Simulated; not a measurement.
# O⁶⁺ in 1s1 2s1: an all-electron calculation

What are the levels of the oxygen ion O6+, how large are its shells, and how does its energy divide?

Method: non-relativistic Kohn-Sham, PBEsol, spin-unpolarised, spherical densities, point nucleus. Code: a radial shooting solver on a logarithmic mesh, Libxc functionals.

## (1) The system

| Property | Result |
| --- | --- |
| element | oxygen (Z = 8) |
| charge | +6 |
| electrons | 2 |
| configuration | 1s1 2s1 |

The outer shells:

O⁶⁺
```
1s [↑ ]
2s [↑ ]
```

In the logs a row gives level, spin channel, occupation and eigenvalue; Etot, Ekin, Encl (electron-nucleus), Eh (Hartree) and Exc are energies, all in hartree; err is the last residual, it the number of iterations.

## (2) Self-consistent calculation

Settings of this run:

```text
Z 8
configuration 1s1 2s1
relativity non-relativistic
functional pbe_sol,pbe_sol
spin unpolarised
nucleus point
```

Started as:

```console
$ python run_ks.py task.json out
```

The same process makes all the runs of this session.

The log of the run:

```text
1s      1   1.0000         -28.03141457
2s      1   1.0000          -5.99565744
Etot -37.88530538931638
Ekin 37.84159610659318
Encl -77.7772706892716
Eh 4.56581010104878
Exc -2.515440907686737
err 1.2869680011666422e-09
it 12
```

Residual by iteration: 1.7e+00, 1.1e+00, 1.1e-02, 6.6e-04, 1.1e-04, 1.8e-06, 8.8e-07, 2.7e-08, 5.2e-09, 2.6e-09, 1.3e-09, 1.3e-09.

## (3) Radial structure

Sizes of the orbitals, from the radial functions (bohr):

```csv
level,occupation,energy (eV),<r>,outermost maximum (interpolated),90 % within,nodes
1s,1,-762.77,0.1907,0.126,0.339,0
2s,1,-163.15,0.8136,0.701,1.24,1
```

The radial density on a logarithmic grid:

```csv
r (bohr),4πr²ρ (e/bohr)
0.00628,0.07893
0.00837,0.1358
0.0112,0.2309
0.0150,0.3924
0.0200,0.6440
0.0267,1.029
0.0356,1.585
0.0475,2.328
0.0639,3.229
0.0852,4.064
0.114,4.548
0.152,4.344
0.202,3.360
0.270,2.023
0.362,1.113
0.483,1.094
0.645,1.401
0.860,1.211
1.15,0.5739
1.54,0.1237
2.06,0.01068
```

Electron localisation function: r (bohr), ELF and a bar.

```
  0.00628  1.00 ##############################
  0.00837  1.00 ##############################
   0.0112  1.00 ##############################
   0.0150  1.00 ##############################
   0.0200  1.00 ##############################
   0.0267  1.00 ##############################
   0.0356  1.00 ##############################
   0.0475  1.00 ##############################
   0.0639  1.00 ##############################
   0.0852  1.00 ##############################
    0.114  1.00 ##############################
    0.152  1.00 ##############################
    0.202  0.95 #############################
    0.270  0.31 #########
    0.362  0.02 #
    0.483  0.06 ##
    0.645  0.84 #########################
    0.860  1.00 ##############################
     1.15  1.00 ##############################
     1.54  1.00 ##############################
     2.06  1.00 ##############################
```

Radial Coulomb (F) and exchange (G) integrals, eV:

```csv
integral,shells,value
F0,"2s, 2s",30.186
F0,"2s, 1s",42.124
G0,"2s, 1s",4.089
F0,"1s, 1s",134.05
```

X-ray form factor f at sin θ/λ (1/Å): 0.05: 1.98, 0.15: 1.87, 0.25: 1.68, 0.4: 1.34, 0.6: 0.99, 1: 0.70, 1.5: 0.54.

## (4) Results

```
                        quantity                 value
                    total energy     -37.88531 hartree
exchange-correlation share of it                6.64 %
                            −T/E                0.9988
          highest occupied level        2s, -163.15 eV
    most extended occupied level  2s, <r> = 0.814 bohr
 radius at density 0.001 e/bohr³             1.79 bohr
    maxima of the radial density                     2
```

What this shows: 2 principal shells are occupied and 2 maxima appear in the radial density. −T/E = 0.9988, near the virial value of 1. This is not the tabulated ground configuration, so its levels and sizes aren't those of the ground state, and no measured value stands beside it.

The run behind this took 0.04 s of wall time on one thread (processor not recorded).
